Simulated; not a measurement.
Reactions of `C#COCCS`.

Gas-phase electronic energies from the program, PBE0-D4/def2-TZVP geometries. CCSD(T)/CBS is the MP2 limit (def2-TZVPP, def2-QZVPP) plus CCSD(T) − MP2 in def2-TZVPP, frozen cores. This one scheme is used for every species. One conformer a species, not always the lowest.

Order these by ΔE at CCSD(T)/CBS, lowest first. (Best estimate.)
A. `C#COCCS` + NH₃ → `NCCS` + `C#CO`
B. `C#COCCS` + H₂ → `C#COC` + CH₃SH
C. `C#COCCS` + `O=CO` → `O=COCS` + `C#COC`

B (-0.44 eV), A (+0.03 eV), C (+0.59 eV).

Largest T1 diagnostic: 0.016, for `O=CO`.

Wall times of runs on species here: MP2/def2-QZVPP single point (3 runs), 24 to 34 s each. They ran on 2 to 4 threads of various AMD EPYC and Arm Neoverse processors. Shared hosts; development build.
